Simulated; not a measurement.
Molecule: CH$_{7}$ClFNSi$_{2}$ (charge 0, singlet). SMILES: C[Si](F)(Cl)N[SiH3]
Coordinates optimised at B3LYP-D3(BJ)/def2-TZVP:
```
N
H 1 1.0118
Si 1 1.7047 2 114.43
F 3 1.6019 1 111.23 2 -94.28
Si 1 1.7363 2 115.82 3 -174.59
H 5 1.4785 1 107.04 2 174.75
H 5 1.4812 6 109.63 1 120.95
H 5 1.4820 6 109.39 7 118.27
C 3 1.8457 4 107.51 1 125.32
H 9 1.0905 3 110.66 4 176.46
H 9 1.0907 10 108.57 3 121.08
H 9 1.0914 10 108.49 11 117.31
Cl 3 2.0624 4 105.64 1 -115.79
```


Property: enthalpy of formation at 298 K (from the atomisation energy, B3LYP-D3(BJ)/def2-TZVP harmonic zero-point and thermal terms from the program, and the atoms' enthalpies of formation in the G2/97 table, which holds older values for B and Si; no spin-orbit terms, and no core term in the frozen-core levels), in kcal/mol. Valence correlation only, unless marked. Open shells are spin-unrestricted. Spin-orbit coupling is left out. No relativistic terms. The coupled-cluster limit lacks core correlation, which all-electron functionals hold. Basis-set limits of correlation are two-point, X^-3; Hartree-Fock from the larger set.

```
level     program  enthalpy of formation at 298 K (kcal/mol)
--------  -------  -----------------------------------------
HF/6-31G  unnamed                                      247.1
```

Estimate the value at CCSD(T)/CBS(cc-pV(T+d)Z,cc-pV(Q+d)Z) as computed with an electronic-structure code.

-184.2 kcal/mol, so HF/6-31G differs from it by 431.3 kcal/mol.
